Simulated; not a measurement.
Program: an electronic-structure code.

Input file:

```yaml
crystal:
  periodic: [false, false, false]
  atoms:
    - { symbol: Si, position_ang: [0.200329, -0.071078, 0.069333] }
    - { symbol: F, position_ang: [-0.133579, 0.20888, 1.636568] }
    - { symbol: H, position_ang: [1.65321, -0.355541, 0.010145] }
    - { symbol: H, position_ang: [-0.205531, 1.150295, -0.665075] }
    - { symbol: "N", position_ang: [-0.646803, -1.394467, -0.591076] }
    - { symbol: H, position_ang: [-0.394091, -2.353564, -0.380575] }
    - { symbol: H, position_ang: [-1.614036, -1.314026, -0.884821] }
basis:
  gaussian: { orbitals: def2-SVP }
hamiltonian:
  xc: cam_b3lyp
neb:
  order_check: false
  images: 9
  f_tol: 0.05
  max_iterations: 8
  final_atoms:
    - { symbol: Si, position_ang: [0.28194706, -0.17284208, -0.74003179] }
    - { symbol: F, position_ang: [0.99404512, 0.23354036, 1.85436189] }
    - { symbol: H, position_ang: [1.64129391, 0.03572714, 1.20928351] }
    - { symbol: H, position_ang: [-0.73083947, 0.9621795, -0.72376167] }
    - { symbol: "N", position_ang: [-0.86418473, -1.4396839, -0.79874632] }
    - { symbol: H, position_ang: [-1.87381793, -1.33143805, -0.7931761] }
    - { symbol: H, position_ang: [-0.58894497, -2.41698397, -0.81343052] }
  initial_path: idpp
  relax_end_points: true
```

Run as:

```bash
$ dft run input.yaml --threads 1 --pin off --max-ram 2048MiB --backend cpu --events-out ev --progress --plain --runs-dir out
```

Does this input run?

The input was rejected before any iteration.

```
Error: invalid value for `basis.gaussian`: such a run doesn't read neb.relax_end_points; remove what it names
```

The CAM-B3LYP/def2-SVP path search behind this (7 atoms in its input) lasted 0.03 s of wall time on one thread of Intel Xeon Platinum 8488C (Sapphire Rapids). The host was shared with other jobs. The program was a development build.
